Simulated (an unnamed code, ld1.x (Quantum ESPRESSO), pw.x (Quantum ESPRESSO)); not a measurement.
# What a changed setting does to a pw.x run (bcc Cm)

Potential: norm-conserving Troullier–Martins (Kleinman–Bylander form), ld1.x (Quantum ESPRESSO) 7.5, PBEsol; core [Rn], reference 5f7 6d1 7s2 7p0; waves: 7p (bound, empty): rc 3.25 bohr; 6d (bound): rc 3.25 bohr; 5f (bound): rc 1.65 bohr; 7s (bound): rc 3.05 bohr; local part: the s channel; core correction: Bessel-smoothed model core inside 1.20 bohr.

The reference run (k-mesh 12³, cutoffs 170/680 Ry, Fermi–Dirac 0.01 Ry, mixing_beta 0.4, conv_thr 1e-9, no spin) gives -15.05 GPa at 29.973 Å³/atom, where all-electron LAPW gives -15.73 GPa. This run, with its own iteration cap, changes smearing to fermi, a wrong or extreme entry chosen on purpose.

```
&control
  calculation='scf', prefix='x', pseudo_dir='./', outdir='./tmp', tstress=.true., disk_io='none'
/
&system
  ibrav=0, nat=1, ntyp=1, ecutwfc=170, ecutrho=680, nbnd=12,
  occupations='smearing', smearing='fermi', degauss=0.01
/
&electrons
  conv_thr=1e-09, mixing_beta=0.4, electron_maxstep=70
/
ATOMIC_SPECIES
Cm 1.0 Cm.UPF
CELL_PARAMETERS angstrom
  -1.95684641 1.95684641 1.95684641
  1.95684641 -1.95684641 1.95684641
  1.95684641 1.95684641 -1.95684641
ATOMIC_POSITIONS crystal
Cm 0.0000 0.0000 0.0000
K_POINTS automatic
12 12 12 0 0 0
```

```bash
pw.x < Cm.scf.in > Cm.scf.out
```

Q: How does the run end?

A: It stops with "set_occupations: smearing fermi unknown".

```
Error in routine  set_occupations (1):
      smearing fermi unknown
```

Cost: one of the runs behind this took 2.5 s on one thread of Arm Neoverse V1. The host was shared with other jobs.
